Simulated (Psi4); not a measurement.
**MP4/jun-cc-pV(D+d)Z run of [NH2]− (SMILES [NH2-])**

What is the energy change on altering one bond length of [NH2]− at MP4/jun-cc-pV(D+d)Z? 

The calculation is run with Psi4 1.11.

5 further runs of the same task are left out: 5 that didn't finish.

### 1 The molecule

[NH2]−: 3 atoms, total charge -1, spin state singlet. SMILES: `[NH2-]`. Geometry: relaxed at PBE0-D4/def2-TZVPD.

Bond lengths: N1–H2 1.027 Å, N1–H3 1.027 Å. Angles: H2–N1–H3 101.8°.

### 2 The energy at MP4/jun-cc-pV(D+d)Z

File job.dat:

```
memory 1600 MB

molecule {
  -1 1
  N
  H 1 R2
  H 1 R3 2 A3

  R2 = 1.027394
  R3 = 1.027407
  A3 = 101.75743
  no_reorient
  no_com
}

set {
  basis       jun-cc-pV(D+d)Z
  freeze_core true
  scf_type    pk
}

energy("mp4")
```

Run with:

```console
$ psi4 -n 1 job.dat job.out
```

job.out:

```text
[...]
  Running in cs symmetry.
[...]
  Nuclear repulsion =    7.542850373371813
[...]
  Multiplicity = 1
[...]
  Nalpha       = 5
  Nbeta        = 5
[...]
    Number of basis functions: 28
[...]
   @RHF iter   1:   -55.31974000142925   -4.65039e-01   2.85755e-02 ADIIS/DIIS
[...]
   @RHF iter  11:   -55.53233171041501   -1.19371e-12   7.23039e-09 DIIS
[...]
    Orbital Energies [Eh]
    ---------------------
    Doubly Occupied:
       1Ap   -15.236305     2Ap    -0.763490     3Ap    -0.291211
       4Ap    -0.140961     1App   -0.047496
[...]
  @RHF Final Energy:   -55.53233171041501
   => Energetics <=
    Nuclear Repulsion Energy =              7.5428503733718131
    One-Electron Energy =                 -93.1914383959906445
    Two-Electron Energy =                  30.1162563122038272
    Total Energy =                        -55.5323317104150078
[...]
 Multipole Moments:
 ------------------------------------------------------------------------------------
     Multipole            Electronic (a.u.)      Nuclear  (a.u.)        Total (a.u.)
 ------------------------------------------------------------------------------------
 L = 1.  Multiply by 2.5417464519 to convert [e a0] to [Debye]
 Dipole X            :          0.1968673           -0.8244856           -0.6276183
 Dipole Y            :          0.1600911           -0.6705394           -0.5104483
 Dipole Z            :          0.0000000            0.0000000            0.0000000
 Magnitude           :                                                    0.8089884
[...]
      * MP2 total energy:                    -55.737435302788
[...]
      * MP3 total energy:                    -55.740492085271
[...]
```

Run time: 3.3 s. Hardware: 1 thread of Intel Xeon Platinum 8259CL at 2.50GHz (Skylake/Cascade Lake), shared host; peak memory 0.21 GiB.

### 3 The distorted shape at the same level

File h2n.in:

```
memory 1600 mb

molecule geom {
  -1 1
  N      0.49366638    -0.45827181     0.22558795
  H      0.08416273     1.43939116     0.20158842
  H     -0.88382491    -1.13043417    -0.61359407
  units au
  no_reorient
  no_com
}

set globals {
  basis       jun-cc-pV(D+d)Z
  reference   rhf
  freeze_core true
  scf_type    pk
}

energy_value = energy("mp4")
```

Run with:

```console
$ psi4 h2n.in h2n.out -n 1
```

h2n.out:

```text
[...]
  Running in c1 symmetry.
[...]
  Nuclear repulsion =    7.960454139908590
[...]
  Multiplicity = 1
[...]
  Nalpha       = 5
  Nbeta        = 5
[...]
    Number of basis functions: 28
[...]
   @RHF iter   1:   -55.30624739136355   -4.05105e-01   2.29823e-02 DIIS/ADIIS
[...]
   @RHF iter  11:   -55.52301654067800   -5.08749e-12   9.24258e-09 DIIS
[...]
    Orbital Energies [Eh]
    ---------------------
    Doubly Occupied:
       1A    -15.220968     2A     -0.786636     3A     -0.308396
       4A     -0.141233     5A     -0.045510
[...]
  @RHF Final Energy:   -55.52301654067800
   => Energetics <=
    Nuclear Repulsion Energy =              7.9604541399085900
    One-Electron Energy =                 -93.9614548850507845
    Two-Electron Energy =                  30.4779842044641924
    Total Energy =                        -55.5230165406780003
[...]
 Multipole Moments:
 ------------------------------------------------------------------------------------
     Multipole            Electronic (a.u.)      Nuclear  (a.u.)        Total (a.u.)
 ------------------------------------------------------------------------------------
 L = 1.  Multiply by 2.5417464519 to convert [e a0] to [Debye]
 Dipole X            :         -3.7337628            2.6560025           -1.0777603
 Dipole Y            :          3.6440616           -2.8989457            0.7451159
 Dipole Z            :         -1.6870606            1.1671100           -0.5199506
 Magnitude           :                                                    1.4096502
[...]
      * MP2 total energy:                    -55.725227746518
[...]
      * MP3 total energy:                    -55.728803976618
[...]
```

Wall time 3.9 s (1 thread of Intel Xeon Platinum 8259CL at 2.50GHz (Skylake/Cascade Lake), shared host); peak memory 0.21 GiB.

### 4 Outcome

Level: MP4/jun-cc-pV(D+d)Z, 1 core orbital frozen.

```
                                                              quantity         value
                                             first shape: total energy  -55.75328 Eh
                      first shape: HOMO energy (Hartree–Fock orbitals)      -1.29 eV
                      first shape: LUMO energy (Hartree–Fock orbitals)       8.46 eV
    first shape: HOMO–LUMO gap (to an unbound level, set by the basis)       9.75 eV
               first shape: correlation energy (1 core orbital frozen)    -220.9 mEh
                                         distorted shape: total energy  -55.74067 Eh
                  distorted shape: HOMO energy (Hartree–Fock orbitals)      -1.24 eV
                  distorted shape: LUMO energy (Hartree–Fock orbitals)       8.29 eV
distorted shape: HOMO–LUMO gap (to an unbound level, set by the basis)       9.53 eV
           distorted shape: correlation energy (1 core orbital frozen)    -217.7 mEh
     energy change with the N1–H3 bond shortened from 1.027 to 0.925 Å      0.343 eV
```

What this shows: With the N1–H3 bond shortened from 1.027 to 0.925 Å the energy rises by 0.34 eV (7.9 kcal/mol). The first shape isn't relaxed at this level, so the change isn't measured from a minimum.
